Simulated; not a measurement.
One change: `C/C(F)=C\F` becomes `FC=C(F)F`.

PBE0-D4/def2-TZVP geometries, multiplicity 1.

```
                                          property  `C/C(F)=C\F`
              HOMO–LUMO gap (PBE0/def2-TZVPP) / eV          7.70
                HOMO energy (PBE0/def2-TZVPP) / eV         -7.13
    zero-point energy (PBE0-D4/def2-TZVP) / kJ/mol         170.6
           HOMO–LUMO gap (ωB97M-V/def2-TZVPP) / eV         12.11
size of the dipole moment (ωB97M-V/def2-TZVPP) / D          0.70
                 HOMO energy (PBE/def2-TZVPP) / eV         -5.81
```

Problem. Give the same properties after the change, and the shifts. (An estimate is asked.)

Solution. Computed: 
```tsv
property	`FC=C(F)F`	shift
HOMO–LUMO gap (PBE0/def2-TZVPP) / eV	8.16	0.46
HOMO energy (PBE0/def2-TZVPP) / eV	-7.56	-0.43
zero-point energy (PBE0-D4/def2-TZVP) / kJ/mol	78.0	-92.6
HOMO–LUMO gap (ωB97M-V/def2-TZVPP) / eV	12.70	0.59
size of the dipole moment (ωB97M-V/def2-TZVPP) / D	1.22	0.52
HOMO energy (PBE/def2-TZVPP) / eV	-6.14	-0.33
```

The zero-point energy changes by -92.6 kJ/mol with -9 modes. Dipoles are sizes alone; their direction can turn.

Positive LUMOs are unbound, so they and the gaps depend on the basis.

Wall-clock times of runs on species here (6 to 9 atoms): PBE0-D4/def2-TZVPP single point (2 runs), 1.4 to 2.6 s each; B97M-V/def2-TZVPP single point (2 runs), 3.8 to 6.5 s each; PBE0-D4/def2-TZVP relaxation (2 runs), 12 to 16 s each; PBE0-D4/def2-TZVP vibrational analysis (2 runs), 42 s to 1.8 min each. They ran on 2 threads (processor not recorded). The program was a development build.
